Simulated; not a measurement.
Job for the program: U-CCSD(T)/aug-cc-pVTZ on LiF, a point of a bond scan (R = 6.247 Å).

Input:
```yaml
crystal:
  periodic: [false, false, false]
  atoms:
    - {symbol: Li, position_ang: [-0.00000000, -0.00000000, -1.17123669]}
    - {symbol: F, position_ang: [0.00000000, 0.00000000, 5.07535899]}
basis:
  gaussian:
    orbitals: aug-cc-pVTZ
correlation: {method: ccsd_t, electrons: outside_noble_gas}
scf: {omitted_lower_state_checks: [cluster_reference]}
magnetization: {spin_polarized: true, initial_magnetization: 0}
```

Question: What total energy does the run end on?

Answer: -107.0602 hartree (reference determinant -106.8396, T1 diagnostic 0.058). Its determinant has ⟨S²⟩ = 1.00, a mixture of spin states.

Question: How many basis functions does it have, and what does it roughly cost on one machine?

Answer: 92 functions; roughly 19 core-seconds.
